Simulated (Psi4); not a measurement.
# C3H3N (SMILES [H]/N=C\C#C) at MP2/6-311+G(d,p)

Aim: the vertical ionisation energy of C3H3N at MP2/6-311+G**, from 2 runs. 

Program for the calculation: Psi4 1.11.

2 further runs of the same task are left out: 2 set aside as unsound or not needed.

## Step 1: The system as given

C3H3N has 7 atoms, charge 0, and is taken as a singlet. SMILES: `[H]/N=C\C#C`. The coordinates come from a GFN2-xTB relaxation.

Bond lengths: C1–C2 1.202 Å, C2–C3 1.421 Å, C3–N4 1.259 Å, C1–H5 1.050 Å, C3–H6 1.088 Å, N4–H7 1.020 Å. Angles: C1–C2–C3 176.2°, C2–C3–N4 126.9°, C2–C1–H5 178.1°, C2–C3–H6 115.7°, N4–C3–H6 117.4°, C3–N4–H7 114.9°.

## Step 2: A single-point energy at MP2/6-311+G(d,p)

run.py

```python
import psi4

psi4.set_memory('1600 MB')
psi4.set_num_threads(1)
psi4.core.set_output_file('c3h3n.out', False)

geom = psi4.geometry("""
C     -1.556470    -0.417850    -0.676920
C     -0.583960     0.079150    -0.175070
C      0.610830     0.584140     0.406310
N      1.692390    -0.039050     0.574220
H     -2.421530    -0.819960    -1.116010
H      0.574050     1.619940     0.736090
H      1.684690    -1.006370     0.251390
units angstrom
symmetry c1
no_reorient
no_com
""")

psi4.set_options({
    'reference': 'rhf',
    'puream': True,
    'e_convergence': 1e-09,
    'd_convergence': 1e-08,
    'scf_type': 'pk',
    'num_frozen_docc': 4,
    'mp2_type': 'conv',
})

e, wfn = psi4.energy('mp2/6-311+G**', return_wfn=True)
print('E =', round(e, 9))
```

Started as:

```
$ python run.py
```

c3h3n.out, shortened:

```text
[...]
  Running in c1 symmetry.
[...]
  Nuclear repulsion =   90.999196649590345
[...]
  Multiplicity = 1
[...]
  Nalpha       = 14
  Nbeta        = 14
[...]
    Number of basis functions: 106
[...]
   @RHF iter   1:  -169.65215017557833   -1.02768e+00   4.04815e-03 DIIS/ADIIS
[...]
   @RHF iter  14:  -169.74963930846408   -1.98952e-12   2.13444e-09 DIIS
[...]
    Orbital Energies [Eh]
    ---------------------
    Doubly Occupied:
       1A    -15.574291     2A    -11.313382     3A    -11.260780
       4A    -11.256355     5A     -1.238688     6A     -1.060260
       7A     -0.900005     8A     -0.767153     9A     -0.715266
      10A     -0.640574    11A     -0.510728    12A     -0.451785
      13A     -0.421260    14A     -0.396300
[...]
  @RHF Final Energy:  -169.74963930846408
   => Energetics <=
    Nuclear Repulsion Energy =             90.9991966495903455
    One-Electron Energy =                -408.4840183754732834
    Two-Electron Energy =                 147.7351824174188835
    Total Energy =                       -169.7496393084640829
[...]
 Multipole Moments:
 ------------------------------------------------------------------------------------
     Multipole            Electronic (a.u.)      Nuclear  (a.u.)        Total (a.u.)
 ------------------------------------------------------------------------------------
 L = 1.  Multiply by 2.5417464519 to convert [e a0] to [Debye]
 Dipole X            :         -5.5815946            4.7362962           -0.8452984
 Dipole Y            :         -2.1293715            1.8763091           -0.2530624
 Dipole Z            :         -2.6788030            2.2996644           -0.3791386
 Magnitude           :                                                    0.9603729
[...]
	SCS-MP2 Total Energy (a.u.)        :  -170.31163806571979
	SOS-MP2 Total Energy (a.u.)        :  -170.26297310491444
	SCSN-MP2 Total Energy (a.u.)       :  -170.00659030151641
[...]
	SOS-PI-MP2 Total Energy (a.u.)     :  -170.34852873765615
[...]
	MP2 Total Energy (a.u.)            :  -170.32341235458881
[...]
```

The script printed:

```text
E = -170.323412355
```

Run time: 21 s. Hardware: 1 thread of AMD EPYC, shared host; peak memory 0.69 GiB.

## Step 3: The doublet cation, same level

input.in

```
memory 1.6 GB

molecule m {
  1 2
  C     -1.556470    -0.417850    -0.676920
  C     -0.583960     0.079150    -0.175070
  C      0.610830     0.584140     0.406310
  N      1.692390    -0.039050     0.574220
  H     -2.421530    -0.819960    -1.116010
  H      0.574050     1.619940     0.736090
  H      1.684690    -1.006370     0.251390
  units angstrom
  symmetry c1
}

set globals {
  basis           6-311+G**
  reference       uhf
  puream          true
  e_convergence   1e-09
  d_convergence   1e-08
  scf_type        pk
  num_frozen_docc 4
  mp2_type        conv
  maxiter         200
}

result, w = energy('mp2', return_wfn=True)
```

Started as:

```
$ psi4 -n 1 input.in input.out
```

input.out, shortened:

```text
[...]
  Running in c1 symmetry.
[...]
  Nuclear repulsion =   90.999196649590331
[...]
  Multiplicity = 2
[...]
  Nalpha       = 14
  Nbeta        = 13
[...]
    Number of basis functions: 106
[...]
   @UHF iter   1:  -169.30093192788448   -6.76460e-01   3.22452e-03 DIIS/ADIIS
[...]
   @UHF iter  26:  -169.41622699087588   -7.44649e-12   5.71232e-09 DIIS
[...]
   @S^2 Observed:                1.042527451E+00
[...]
  @UHF Final Energy:  -169.41622699087588
   => Energetics <=
    Nuclear Repulsion Energy =             90.9991966495903313
    One-Electron Energy =                -400.9798266886220972
    Two-Electron Energy =                 140.5644030481558957
    Total Energy =                       -169.4162269908758844
  UHF NO Occupations:
  HONO-2 :   12  A 1.9796189
  HONO-1 :   13  A 1.8919305
[...]
 Multipole Moments:
 ------------------------------------------------------------------------------------
     Multipole            Electronic (a.u.)      Nuclear  (a.u.)        Total (a.u.)
 ------------------------------------------------------------------------------------
 L = 1.  Multiply by 2.5417464519 to convert [e a0] to [Debye]
 Dipole X            :          1.0362944           -0.4319461            0.6043482
 Dipole Y            :          0.0907482           -0.3094277           -0.2186795
 Dipole Z            :          0.3928750           -0.2579640            0.1349110
 Magnitude           :                                                    0.6567027
[...]
	SCS-MP2 Total Energy (a.u.)        :  -169.91136760857938
	SOS-MP2 Total Energy (a.u.)        :  -169.86799043357007
	SCSN-MP2 Total Energy (a.u.)       :  -169.64525847492513
[...]
	SOS-PI-MP2 Total Energy (a.u.)     :  -169.94328434068578
[...]
	MP2 Total Energy (a.u.)            :  -169.92282805148236
[...]
```

It took 32 s on 1 thread of AMD EPYC, shared host; peak memory 0.69 GiB.

## Step 4: What came out

At MP2/6-311+G**, 4 core orbitals frozen:

```
                                                                  quantity          value
                                               singlet C3H3N: total energy  -170.32341 Eh
                        singlet C3H3N: HOMO energy (Hartree–Fock orbitals)      -10.78 eV
                        singlet C3H3N: LUMO energy (Hartree–Fock orbitals)        1.68 eV
                      singlet C3H3N: HOMO–LUMO gap (Hartree–Fock orbitals)       12.46 eV
                singlet C3H3N: correlation energy (4 core orbitals frozen)     -573.8 mEh
                                              doublet cation: total energy  -169.92283 Eh
doublet cation: HOMO energy (Hartree–Fock orbitals) (highest over α and β)      -17.21 eV
 doublet cation: LUMO energy (Hartree–Fock orbitals) (lowest over α and β)       -6.66 eV
               doublet cation: correlation energy (4 core orbitals frozen)     -506.6 mEh
                         doublet cation: ⟨S²⟩ of the reference determinant          1.043
                        vertical ionisation energy (to the doublet cation)      10.900 eV
```

What this shows: The vertical ionisation energy comes to 10.90 eV (251 kcal/mol). ⟨S²⟩ (doublet cation) is 1.04 where a pure doublet has 0.75: the reference is spin-contaminated.
